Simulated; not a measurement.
# singlet MgH+ at 6 levels

Aim: a comparison of 6 runs (HF/6-31G, PBE/3-21G, PBE0/6-31G, revPBE/6-31G, RPA@PBE/3-21G, CCSDT/6-31G) of singlet MgH+. 

The calculation is run with an electronic-structure code.

48 further runs of the same task are left out: 48 set aside as unsound or not needed.

## 1. The system as given

The species is MgH+ (2 atoms), meant as a singlet with charge +1. SMILES of the parent species: `[MgH]`. Geometry: relaxed at PBE0-D4/def2-TZVP. That shape belongs to the parent species and isn't relaxed for this state.

Bond lengths: Mg1–H2 1.743 Å.

## 2. A single-point energy at HF/6-31G (run 1)

Contents of in.yaml:

```yaml
crystal:
  periodic: [false, false, false]
  atoms:
    - symbol: Mg
      position_ang: [-0.742670, 0.243830, -0.385720]
    - symbol: H
      position_ang: [0.742670, -0.243830, 0.385720]
basis:
  gaussian: {orbitals: 6-31G}
total_charge: 1
hamiltonian: {xc: hf}
accuracy: high
```

Started as:

```console
$ dft run in.yaml --threads 1 --pin off --max-ram 3480MiB --events-out events.jsonl --progress --plain --runs-dir runs
```

The program printed:

```text
Warning: RAYON_NUM_THREADS=1 ignored (pool sized by the plan → 1); use --threads N
Functional definition: HF
  name "HF"
  exchange = exact_x
  correlation = 0
298 factors; integrals over basis functions are off by at most 2.7e-9 eV
mean field evaluation 1: about -5438.7967 eV, gradient 5.3e0 eV
mean field evaluation 2: about -5438.8085 eV, gradient 5.3e0 eV
mean field evaluation 4: about -5438.9770 eV, gradient 1.8e-1 eV
mean field evaluation 8: about -5438.9773 eV, gradient 3.0e-8 eV
mean field -5438.97730042 eV, -199.8787291191 hartree, gradient 2.6e-8 eV, S^2 0.000000; 0 other end points of the search recorded, 0 dependent functions left out
reference -5438.97730042 eV, -199.8787291191 hartree; 6, 6 occupied and 9, 9 virtual orbitals, 298 factors
Total energy: -5438.97730042 eV, -199.8787291191 hartree
```

Run time: 0.1 s. Hardware: 1 thread of Arm Neoverse V1, shared host.

## 3. A single-point energy at PBE/3-21G (run 2)

Contents of input.yaml:

```yaml
crystal:
  periodic: [false, false, false]
  atoms:
    - {symbol: Mg, position_ang: [-0.742670, 0.243830, -0.385720]}
    - {symbol: H, position_ang: [0.742670, -0.243830, 0.385720]}
basis:
  gaussian:
    orbitals: 3-21G.json
total_charge: 1
magnetization:
  spin_polarized: false
hamiltonian:
  xc: {name: PBE}
accuracy: high
```

The basis set 3-21G is read from a file made from the Basis Set Exchange's data (not shown).

Started as:

```console
$ dft run input.yaml --threads 1 --pin off --max-ram 3480MiB --events-out events.jsonl --progress --plain --runs-dir runs
```

The program printed:

```text
Warning: RAYON_NUM_THREADS=1 ignored (pool sized by the plan → 1); use --threads N
Functional definition: PBE
  name "PBE"
  parameter kappa = 0.804
  parameter beta = 0.06672455060314922
  exchange = pbe_x(kappa = kappa, mu = beta*pi^2/3)
  correlation = pbe_c(beta = beta)
265 factors; integrals over basis functions are off by at most 2.6e-9 eV
mean field evaluation 1: about -5414.4372 eV, gradient 1.9e1 eV
mean field evaluation 2: about -5408.6570 eV, gradient 2.3e1 eV
mean field evaluation 4: about -5416.8836 eV, gradient 8.8e-1 eV
mean field evaluation 8: about -5416.8888 eV, gradient 3.1e-3 eV
mean field evaluation 16: about -5416.8888 eV, gradient 2.4e-8 eV
mean field -5416.88882979 eV, -199.0669927957 hartree, gradient 2.4e-8 eV, S^2 0.000000; 0 other end points of the search recorded, 0 dependent functions left out
reference -5416.88883285 eV, -199.0669929083 hartree; 6, 6 occupied and 9, 9 virtual orbitals, 265 factors
Total energy: -5416.88883285 eV, -199.0669929083 hartree
```

It took 0.5 s on 1 thread of Arm Neoverse V1, shared host.

Run 3 isn't shown in full; the table further down has it.

## 4. A single-point energy at revPBE/6-31G (run 4)

Contents of job.yaml:

```yaml
crystal:
  periodic: [false, false, false]
  atoms:
    - {symbol: Mg, position_ang: [-0.742670, 0.243830, -0.385720]}
    - {symbol: H, position_ang: [0.742670, -0.243830, 0.385720]}
basis:
  gaussian: {orbitals: 6-31G}
total_charge: 1
hamiltonian: {xc: {name: revPBE}}
accuracy: high
```

Started as:

```console
$ dft run job.yaml --threads 1 --pin off --max-ram 3480MiB --events-out events.jsonl --progress --plain --runs-dir runs
```

The program printed:

```text
Warning: RAYON_NUM_THREADS=1 ignored (pool sized by the plan → 1); use --threads N
Functional definition: revPBE
  name "revPBE"
  parameter kappa = 1.245
[... 3 set-up lines as earlier in the session ...]
298 factors; integrals over basis functions are off by at most 2.7e-9 eV
mean field evaluation 1: about -5447.9182 eV, gradient 2.0e1 eV
mean field evaluation 2: about -5441.5883 eV, gradient 2.3e1 eV
mean field evaluation 4: about -5450.4899 eV, gradient 1.3e0 eV
mean field evaluation 8: about -5450.5034 eV, gradient 2.0e-3 eV
mean field evaluation 16: about -5450.5034 eV, gradient 4.0e-8 eV
mean field -5450.50342718 eV, -200.3023064649 hartree, gradient 4.0e-8 eV, S^2 0.000000; 0 other end points of the search recorded, 0 dependent functions left out
reference -5450.50343138 eV, -200.3023066194 hartree; 6, 6 occupied and 9, 9 virtual orbitals, 298 factors
Total energy: -5450.50343138 eV, -200.3023066194 hartree
```

Wall time 0.54 s (1 thread of Arm Neoverse V1, shared host).

Run 5 isn't shown in full; the table further down has it.

## 5. A single-point energy at CCSDT/6-31G (run 6)

Contents of molecule.yaml:

```yaml
crystal:
  periodic: [false, false, false]
  atoms:
    - symbol: Mg
      position_ang: [-0.742670, 0.243830, -0.385720]
    - symbol: H
      position_ang: [0.742670, -0.243830, 0.385720]
basis:
  gaussian: {orbitals: 6-31G}
correlation: {method: ccsdt, frozen_orbitals: {H: 0, Mg: 1}}
scf: {omitted_lower_state_checks: [cluster_reference, increment]}
accuracy: high
total_charge: 1
```

Started as:

```console
$ dft run molecule.yaml --threads 1 --pin off --max-ram 3480MiB --events-out events.jsonl --progress --plain --runs-dir runs
```

The program printed:

```text
Warning: RAYON_NUM_THREADS=1 ignored (pool sized by the plan → 1); use --threads N
[... 11 lines left out ...]
1 core orbitals not correlated: weight in the atoms' cores, before any rotation towards them, 1.000 or more for the frozen orbitals, at most 0.000 for the correlated occupied ones
[... 19 lines left out ...]
Total energy: -5439.80568401 eV, -199.9091716547 hartree
Checks for a lower state left out: cluster_reference, increment
```

It took 0.48 s on 1 thread of Arm Neoverse V1, shared host.

## 6. The series

| run | level | frozen core orbitals | energy (Eh) | wall time |
| --- | --- | --- | --- | --- |
| 1 | HF/6-31G | – | -199.878729 | 0.1 s |
| 2 | PBE/3-21G | – | -199.066993 | 0.5 s |
| 3 | PBE0/6-31G | – | -200.233781 | 0.56 s |
| 4 | revPBE/6-31G | – | -200.302307 | 0.54 s |
| 5 | RPA@PBE/3-21G | 1 | -198.804795 | 0.68 s |
| 6 | CCSDT/6-31G | 1 | -199.909172 | 0.48 s |

## 7. Summary of results

```
                                         quantity          value
                              run 6: total energy  -199.90917 Eh
run 6: correlation energy (1 core orbital frozen)      -30.4 mEh
                             run 6: T1 diagnostic          0.019
```

**Reading.** Totals of different functionals can't be ranked against each other. All runs together took 2.9 s, the longest 0.68 s.
